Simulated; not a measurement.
# H11O5+: geometry at several levels

Wanted for H11O5+: geometry at several levels. Charge +1.

Computed with an electronic-structure code (the levels named in each step, unless a step's input says otherwise).

**1. The structure to begin with**

Bond lengths: O1–H6 0.963 Å, O1–H7 0.962 Å, O2–H8 0.961 Å, O2–H9 0.961 Å, O3–H10 0.973 Å, O3–H11 0.960 Å, O4–H12 0.972 Å, O4–H13 0.960 Å, O5–H14 1.027 Å, O5–H15 1.030 Å, O5–H16 1.013 Å. Angles: H6–O1–H7 106.8°, H8–O2–H9 107.6°, H10–O3–H11 108.2°, H12–O4–H13 108.4°, H14–O5–H15 104.1°, H14–O5–H16 108.1°, H15–O5–H16 108.5°.

Structure file:

```xyz
16

O     2.1602   -0.1973    1.7027
O    -2.4411   -0.9612   -1.7040
O     1.5875   -0.0206   -1.0344
O    -0.5771    0.4252    1.7444
O    -0.7981    0.7731   -0.7523
H     2.2760   -1.1090    1.9893
H     2.8572    0.3171    2.1216
H    -3.3539   -0.7189   -1.8817
H    -2.1949   -1.6468   -2.3305
H     1.9292   -0.1025   -0.1267
H     2.2452    0.4393   -1.5615
H     0.3695    0.2636    1.8956
H    -0.9067    0.9803    2.4542
H    -0.8406    0.6900    0.2707
H     0.1591    0.4736   -0.9884
H    -1.4503    0.1075   -1.1491
```

**2. A rough first relaxation, PBE-D4/def2-SVP**

Input file input.yaml:

```yaml
crystal:
  periodic: [false, false, false]
  atoms:
    - { symbol: O, position_ang: [2.16016, -0.19725, 1.70268] }
    - { symbol: O, position_ang: [-2.44112, -0.9612, -1.70404] }
    - { symbol: O, position_ang: [1.58745, -0.02062, -1.03438] }
    - { symbol: O, position_ang: [-0.57709, 0.42523, 1.74436] }
    - { symbol: O, position_ang: [-0.79805, 0.77309, -0.75231] }
    - { symbol: H, position_ang: [2.27596, -1.10896, 1.98929] }
    - { symbol: H, position_ang: [2.85717, 0.31708, 2.12165] }
    - { symbol: H, position_ang: [-3.35393, -0.7189, -1.88165] }
    - { symbol: H, position_ang: [-2.19493, -1.64682, -2.33051] }
    - { symbol: H, position_ang: [1.92925, -0.10253, -0.12666] }
    - { symbol: H, position_ang: [2.24517, 0.43932, -1.56154] }
    - { symbol: H, position_ang: [0.36951, 0.26361, 1.8956] }
    - { symbol: H, position_ang: [-0.90671, 0.98033, 2.4542] }
    - { symbol: H, position_ang: [-0.84061, 0.69002, 0.27075] }
    - { symbol: H, position_ang: [0.15911, 0.47363, -0.98841] }
    - { symbol: H, position_ang: [-1.45027, 0.10754, -1.1491] }
total_charge: 1
basis:
  gaussian: { orbitals: def2-SVP }
hamiltonian:
  xc: pbe
  dispersion: d4
relax:
  f_tol: 0.03
  max_steps: 200
```

Launch:

```
$ dft run input.yaml --threads 4 --pin off --max-ram 10240MiB --backend cpu --events-out ev --progress --plain --runs-dir out
```

What it wrote (excerpt; [...] marks lines left out):

```text
Warning: RAYON_NUM_THREADS=4 ignored (pool sized by the plan → 4); use --threads N
[...]
Functional definition: PBE
[...]
1353 factors; their error is unknown
[...]
mean field -10390.43101238 eV, -381.8412968179 hartree, gradient 1.7e-5 eV, S^2 0.000000; 0 other end points of the search recorded, 0 dependent functions left out
[...]
reference -10390.43105159 eV, -381.8412982588 hartree; 25, 25 occupied and 100, 100 virtual orbitals, 1353 factors
relax step   1: F+E_penalty+E_count = -10390.57352188 eV  Δ(F+E_penalty+E_count) = +0.000e0 eV  max|allowed force component| = 9.792e-1 eV/Å  Δτ_max = 0.0000 Å  (26 SCF iters, accepted)
[...]
relax step   5: F+E_penalty+E_count = -10390.66074015 eV  Δ(F+E_penalty+E_count) = -7.906e-3 eV  max|allowed force component| = 1.277e-1 eV/Å  Δτ_max = 0.0615 Å  (28 SCF iters, accepted)
[...]
relax step   6: F+E_penalty+E_count = -10390.66217511 eV  Δ(F+E_penalty+E_count) = -1.435e-3 eV  max|allowed force component| = 1.282e-2 eV/Å  Δτ_max = 0.0389 Å  (28 SCF iters, accepted)
1353 factors; their error is unknown
[...]
mean field -10390.52003697 eV, -381.8445684113 hartree, gradient 1.4e-5 eV, S^2 0.000000; 1 other end points of the search recorded, 0 dependent functions left out
[...]
reference -10390.52007555 eV, -381.8445698292 hartree; 25, 25 occupied and 100, 100 virtual orbitals, 1353 factors
Total energy: -10390.66221369 eV, -381.8497933093 hartree
Atom 0 at     2.108225    -0.211166     1.657196 Å, force     0.003199    -0.002985     0.005134 eV/Å
Atom 1 at    -2.477942    -0.946125    -1.651042 Å, force    -0.009681    -0.002819    -0.007420 eV/Å
Atom 2 at     1.596331    -0.014187    -1.075092 Å, force     0.002438    -0.003020    -0.000477 eV/Å
Atom 3 at    -0.610246     0.389577     1.782661 Å, force    -0.000711     0.001128     0.003081 eV/Å
Atom 4 at    -0.793379     0.735866    -0.711318 Å, force     0.012817     0.004273     0.006643 eV/Å
Atom 5 at     2.310276    -1.121823     1.956082 Å, force     0.001248     0.004389    -0.000468 eV/Å
Atom 6 at     2.786157     0.342271     2.095650 Å, force    -0.000589    -0.000488    -0.000759 eV/Å
Atom 7 at    -3.263851    -0.585355    -2.104864 Å, force     0.005917    -0.000072     0.002293 eV/Å
Atom 8 at    -2.225245    -1.736400    -2.165026 Å, force    -0.001512     0.001071     0.003744 eV/Å
Atom 9 at     1.984835    -0.091531    -0.166357 Å, force     0.001700     0.000213    -0.003212 eV/Å
Atom 10 at     2.232948     0.500721    -1.605917 Å, force    -0.003961     0.001291     0.004116 eV/Å
Atom 11 at     0.350085     0.223692     1.959990 Å, force     0.000748    -0.001414     0.002991 eV/Å
Atom 12 at    -0.904429     1.058531     2.429140 Å, force     0.002311    -0.002888    -0.007637 eV/Å
Atom 13 at    -0.815939     0.646821     0.333115 Å, force    -0.004595    -0.000581    -0.009940 eV/Å
Atom 14 at     0.186447     0.477199    -0.966601 Å, force    -0.009581     0.004004     0.001539 eV/Å
Atom 15 at    -1.443203     0.045479    -1.117689 Å, force     0.000251    -0.002102     0.000374 eV/Å
Dipole moment:     0.449446    -0.042153     0.150991 e Å
```

Run time: 7.7 s. Hardware: 4 threads of Arm Neoverse V2, shared host; peak memory 0.16 GiB.

Step by step:

```
step  energy from step 1 (eV)  largest force component (eV/Å)
   1                   0.0000                          0.9792
   2                  -0.0711                          0.3009
   3                  -0.0789                          0.5537
   4                  -0.0793                          0.1186
   5                  -0.0872                          0.1277
   6                  -0.0887                          0.0128
```

Step 1 is the start.

Before: Bond lengths: O1–H6 0.963 Å, O1–H7 0.962 Å, O2–H8 0.961 Å, O2–H9 0.961 Å, O3–H10 0.973 Å, O3–H11 0.960 Å, O4–H12 0.972 Å, O4–H13 0.960 Å, O5–H14 1.027 Å, O5–H15 1.030 Å, O5–H16 1.013 Å. Angles: H6–O1–H7 106.8°, H8–O2–H9 107.6°, H10–O3–H11 108.2°, H12–O4–H13 108.4°, H14–O5–H15 104.1°, H14–O5–H16 108.1°, H15–O5–H16 108.5°.

After: Bond lengths: O1–H6 0.980 Å, O1–H7 0.979 Å, O2–H8 0.977 Å, O2–H9 0.976 Å, O3–H10 0.991 Å, O3–H11 0.976 Å, O4–H12 0.991 Å, O4–H13 0.976 Å, O5–H14 1.048 Å, O5–H15 1.045 Å, O5–H16 1.032 Å. Angles: H6–O1–H7 104.2°, H8–O2–H9 105.2°, H10–O3–H11 106.5°, H12–O4–H13 106.8°, H14–O5–H15 104.0°, H14–O5–H16 108.8°, H15–O5–H16 109.2°.

**3. Relaxation, HF/STO-3G**

Input file input.yaml:

```yaml
crystal:
  periodic: [false, false, false]
  atoms:
    - { symbol: O, position_ang: [2.10822525, -0.2111664, 1.65719584] }
    - { symbol: O, position_ang: [-2.47794213, -0.94612516, -1.65104207] }
    - { symbol: O, position_ang: [1.59633082, -0.01418703, -1.07509159] }
    - { symbol: O, position_ang: [-0.61024585, 0.38957746, 1.78266116] }
    - { symbol: O, position_ang: [-0.79337899, 0.73586591, -0.71131805] }
    - { symbol: H, position_ang: [2.31027631, -1.12182264, 1.95608199] }
    - { symbol: H, position_ang: [2.78615663, 0.3422711, 2.09565004] }
    - { symbol: H, position_ang: [-3.26385095, -0.58535543, -2.10486398] }
    - { symbol: H, position_ang: [-2.22524548, -1.73640008, -2.16502563] }
    - { symbol: H, position_ang: [1.98483459, -0.09153106, -0.16635685] }
    - { symbol: H, position_ang: [2.2329485, 0.50072081, -1.60591653] }
    - { symbol: H, position_ang: [0.35008544, 0.22369186, 1.95999041] }
    - { symbol: H, position_ang: [-0.90442918, 1.05853139, 2.42914026] }
    - { symbol: H, position_ang: [-0.81593881, 0.64682134, 0.33311479] }
    - { symbol: H, position_ang: [0.18644651, 0.47719931, -0.96660063] }
    - { symbol: H, position_ang: [-1.44320266, 0.04547863, -1.11768915] }
total_charge: 1
basis:
  gaussian: { orbitals: STO-3G }
hamiltonian:
  xc: hf
relax:
  f_tol: 0.004
  max_steps: 150
```

Launch:

```
$ dft run input.yaml --threads 4 --pin off --max-ram 10240MiB --backend cpu --events-out ev --progress --plain --runs-dir out
```

What it wrote (excerpt; [...] marks lines left out):

```text
Warning: RAYON_NUM_THREADS=4 ignored (pool sized by the plan → 4); use --threads N
[...]
Functional definition: HF
[...]
507 factors; integrals over basis functions are off by at most 6.1e-6 eV
[...]
mean field -10215.23502390 eV, -375.4029629932 hartree, gradient 8.5e-6 eV, S^2 0.000000; 0 other end points of the search recorded, 0 dependent functions left out
[...]
reference -10215.23502390 eV, -375.4029629932 hartree; 25, 25 occupied and 11, 11 virtual orbitals, 507 factors
relax step   1: F+E_penalty+E_count = -10215.23502390 eV  Δ(F+E_penalty+E_count) = +0.000e0 eV  max|allowed force component| = 1.868e0 eV/Å  Δτ_max = 0.0000 Å  (24 SCF iters, accepted)
[...]
relax step   8: F+E_penalty+E_count = -10215.66277774 eV  Δ(F+E_penalty+E_count) = -4.729e-4 eV  max|allowed force component| = 9.254e-3 eV/Å  Δτ_max = 0.0456 Å  (23 SCF iters, accepted)
[...]
Atom 6 at     2.674061     0.496014     2.040457 Å, force    -0.000026     0.000040    -0.000028 eV/Å
Atom 7 at    -3.290020    -0.814334    -1.503439 Å, force    -0.000740    -0.000061     0.000236 eV/Å
Atom 8 at    -2.331946    -1.045339    -2.690517 Å, force     0.000160    -0.000067    -0.000667 eV/Å
Atom 9 at     1.915365    -0.131350    -0.035773 Å, force    -0.000072    -0.000030     0.000324 eV/Å
Atom 10 at     2.165716     0.443245    -1.472862 Å, force    -0.000085    -0.000035    -0.000040 eV/Å
Atom 11 at     0.400804     0.225050     1.849984 Å, force     0.000036     0.000057    -0.000023 eV/Å
Atom 12 at    -0.810727     1.143670     2.232967 Å, force     0.000050     0.000046     0.000057 eV/Å
Atom 13 at    -0.770600     0.495500     0.343798 Å, force    -0.000150    -0.000073    -0.000882 eV/Å
Atom 14 at     0.252055     0.254791    -0.929911 Å, force     0.000819    -0.000030    -0.000089 eV/Å
Atom 15 at    -1.403842    -0.084100    -1.125400 Å, force    -0.000128    -0.000056     0.000006 eV/Å
Dipole moment:     0.304659     0.190927     0.207522 e Å
```

It took 6 s on 4 threads of Arm Neoverse V2, shared host; peak memory 0.084 GiB.

Relaxation path:

| step | E - E(step 1) (eV) | largest force component (eV/Å) |
| --- | --- | --- |
| 1 | 0.0000 | 1.8678 |
| 2 | -0.3911 | 0.6426 |
| 3 | -0.4157 | 0.2741 |
| 4 | -0.4241 | 0.0640 |
| 5 | -0.4259 | 0.0697 |
| 6 | -0.4261 | 0.2371 |
| 7 | -0.4273 | 0.0445 |
| 8 | -0.4278 | 0.0093 |
| 9 | -0.4262 | 0.3456 |
| 10 | -0.4278 | 0.0191 |
| 11 | -0.4282 | 0.0566 |
| 12 | -0.4284 | 0.0585 |
| 13 | -0.4285 | 0.0504 |
| 14 | -0.4287 | 0.0810 |
| 15 | -0.4289 | 0.0434 |
| 16 | -0.4290 | 0.0197 |
| 17 | -0.4291 | 0.0683 |
| 18 | -0.4292 | 0.0240 |
| 19 | -0.4292 | 0.0167 |
| 20 | -0.4292 | 0.0584 |
| 21 | -0.4293 | 0.0169 |
| 22 | -0.4293 | 0.0006 |
| 23 | -0.4293 | 0.0061 |
| 24 | -0.4293 | 0.0350 |
| 25 | -0.4293 | 0.0071 |
| 26 | -0.4293 | 0.0137 |
| 27 | -0.4293 | 0.0058 |
| 28 | -0.4293 | 0.0020 |
| 29 | -0.4293 | 0.0009 |

Step 1 is the start. Steps 9, 24 were tried and not accepted.

Before: Bond lengths: O1–H6 0.980 Å, O1–H7 0.979 Å, O2–H8 0.977 Å, O2–H9 0.976 Å, O3–H10 0.991 Å, O3–H11 0.976 Å, O4–H12 0.991 Å, O4–H13 0.976 Å, O5–H14 1.048 Å, O5–H15 1.045 Å, O5–H16 1.032 Å. Angles: H6–O1–H7 104.2°, H8–O2–H9 105.2°, H10–O3–H11 106.5°, H12–O4–H13 106.8°, H14–O5–H15 104.0°, H14–O5–H16 108.8°, H15–O5–H16 109.2°.

After: Bond lengths: O1–H6 0.984 Å, O1–H7 0.984 Å, O2–H8 0.982 Å, O2–H9 0.982 Å, O3–H10 0.991 Å, O3–H11 0.981 Å, O4–H12 0.991 Å, O4–H13 0.980 Å, O5–H14 1.034 Å, O5–H15 1.034 Å, O5–H16 1.018 Å. Angles: H6–O1–H7 102.6°, H8–O2–H9 103.5°, H10–O3–H11 105.3°, H12–O4–H13 105.3°, H14–O5–H15 106.0°, H14–O5–H16 112.1°, H15–O5–H16 112.1°.

**4. Relaxation, HF/6-31G***

Changes to input.yaml since step 3:

```diff
@@ -21,3 +21,3 @@
 basis:
-  gaussian: { orbitals: STO-3G }
+  gaussian: { orbitals: "6-31G*" }
 hamiltonian:
```

Launch:

```
$ dft run input.yaml --threads 4 --pin off --max-ram 10240MiB --backend cpu --events-out ev --progress --plain --runs-dir out
```

What it wrote (excerpt; [...] marks lines left out):

```text
Warning: RAYON_NUM_THREADS=4 ignored (pool sized by the plan → 4); use --threads N
[...]
[... 1 set-up line as earlier in the session ...]
[...]
1036 factors; integrals over basis functions are off by at most 5.9e-4 eV
[...]
mean field -10353.05232509 eV, -380.4676553960 hartree, gradient 1.2e-5 eV, S^2 0.000000; 0 other end points of the search recorded, 0 dependent functions left out
[...]
reference -10353.05232509 eV, -380.4676553960 hartree; 25, 25 occupied and 72, 72 virtual orbitals, 1036 factors
relax step   1: F+E_penalty+E_count = -10353.05232509 eV  Δ(F+E_penalty+E_count) = +0.000e0 eV  max|allowed force component| = 1.820e0 eV/Å  Δτ_max = 0.0000 Å  (31 SCF iters, accepted)
[...]
relax step   6: F+E_penalty+E_count = -10353.47378816 eV  Δ(F+E_penalty+E_count) = -1.622e-3 eV  max|allowed force component| = 5.817e-3 eV/Å  Δτ_max = 0.0563 Å  (30 SCF iters, accepted)
[...]
Atom 6 at     2.929906     0.481415     2.209229 Å, force     0.000057     0.000294     0.000001 eV/Å
Atom 7 at    -3.278987    -0.491770    -2.509528 Å, force    -0.000695    -0.000250    -0.000335 eV/Å
Atom 8 at    -2.720826    -1.786130    -1.913253 Å, force    -0.000346     0.000252    -0.000596 eV/Å
Atom 9 at     2.119763    -0.027534    -0.211212 Å, force     0.000478     0.000393     0.000474 eV/Å
Atom 10 at     2.300977     0.309834    -1.707478 Å, force     0.000375    -0.000088     0.000364 eV/Å
Atom 11 at     0.343236     0.227622     2.078167 Å, force    -0.000230    -0.000011     0.000019 eV/Å
Atom 12 at    -1.012222     0.786158     2.563858 Å, force    -0.000168     0.000006    -0.000041 eV/Å
Atom 13 at    -0.869351     0.595728     0.264652 Å, force     0.000049     0.000227     0.001541 eV/Å
Atom 14 at     0.107971     0.454840    -0.994084 Å, force    -0.001437     0.000466    -0.000377 eV/Å
Atom 15 at    -1.479177     0.077167    -1.167248 Å, force     0.000352     0.000280    -0.000535 eV/Å
Dipole moment:     0.177631    -0.107633     0.151285 e Å
```

Wall time 10 s (4 threads of Arm Neoverse V2, shared host); peak memory 0.18 GiB.

The steps of the relaxation:

```csv
step,E - E(step 1) (eV),largest force component (eV/Å)
1,0.0000,1.8204
2,-0.2994,0.9881
3,-0.4008,0.1669
4,-0.4073,0.2065
5,-0.4198,0.0373
6,-0.4215,0.0058
7,-0.4102,1.0628
8,-0.4223,0.0040
9,-0.4212,0.4547
10,-0.4227,0.0239
11,-0.4230,0.1465
12,-0.4233,0.1257
13,-0.4237,0.0015
14,-0.4238,0.0094
15,-0.4239,0.0852
16,-0.4240,0.0238
17,-0.4240,0.0051
18,-0.4240,0.0055
19,-0.4240,0.0069
20,-0.4240,0.0015
```

Step 1 is the start. Steps 7, 9 were tried and not accepted.

Before: Bond lengths: O1–H6 0.980 Å, O1–H7 0.979 Å, O2–H8 0.977 Å, O2–H9 0.976 Å, O3–H10 0.991 Å, O3–H11 0.976 Å, O4–H12 0.991 Å, O4–H13 0.976 Å, O5–H14 1.048 Å, O5–H15 1.045 Å, O5–H16 1.032 Å. Angles: H6–O1–H7 104.2°, H8–O2–H9 105.2°, H10–O3–H11 106.5°, H12–O4–H13 106.8°, H14–O5–H15 104.0°, H14–O5–H16 108.8°, H15–O5–H16 109.2°.

After: Bond lengths: O1–H6 0.952 Å, O1–H7 0.951 Å, O2–H8 0.950 Å, O2–H9 0.950 Å, O3–H10 0.956 Å, O3–H11 0.950 Å, O4–H12 0.956 Å, O4–H13 0.950 Å, O5–H14 0.991 Å, O5–H15 0.991 Å, O5–H16 0.985 Å. Angles: H6–O1–H7 105.7°, H8–O2–H9 107.3°, H10–O3–H11 108.3°, H12–O4–H13 108.3°, H14–O5–H15 107.6°, H14–O5–H16 112.2°, H15–O5–H16 112.2°.

(Continued in part 2 of 2.)
